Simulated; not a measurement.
Molecule: sum formula H3SiO4, charge 0, multiplicity 2. It need not be the lowest isomer of its formula. SMILES: [O][Si](O)(O)O
Coordinates optimised at B3LYP-D3(BJ)/def2-TZVP:
```xyz
8

Si    -0.0018     0.0143    -0.0279
O      0.9145    -0.1529    -1.3971
O     -1.5663    -0.1017    -0.4568
O      0.5755    -1.1955     0.9111
O      0.1575     1.4180     0.7826
H     -2.1885     0.5029    -0.0436
H      0.5494    -2.0921     0.5645
H      1.0146     1.6462     1.1508
```
Charge 0, spin multiplicity 2.


Quantity: enthalpy of formation at 298 K (from the atomisation energy, B3LYP-D3(BJ)/def2-TZVP harmonic zero-point and thermal terms from the program, and the atoms' enthalpies of formation in the G2/97 table, which holds older values for B and Si; no spin-orbit terms, and no core term in the frozen-core levels), in kJ/mol. Valence correlation only, unless marked. UHF or UKS for open shells. Spin-orbit coupling is left out. Non-relativistic unless marked X2C. The coupled-cluster limit lacks core correlation, which all-electron functionals hold. CBS marks a two-point X^-3 extrapolation of the correlation energy; Hartree-Fock from the larger set.

```tsv
level	program	enthalpy of formation at 298 K (kJ/mol)
CAM-B3LYP-D4/def2-TZVPD	unnamed code + dftd4	-1039.9
CAM-B3LYP/def2-TZVPD	unnamed code	-1027.1
MP2/CBS(cc-pV(T+d)Z,cc-pV(Q+d)Z)	unnamed code	-1168.4
RI-MP2/CBS(cc-pV(T+d)Z,cc-pV(Q+d)Z)	unnamed code	-1167.9
```

Q: Estimate the value at CCSD(T)/CBS(cc-pV(T+d)Z,cc-pV(Q+d)Z) as computed with an electronic-structure code.

A: -1057.5 kJ/mol
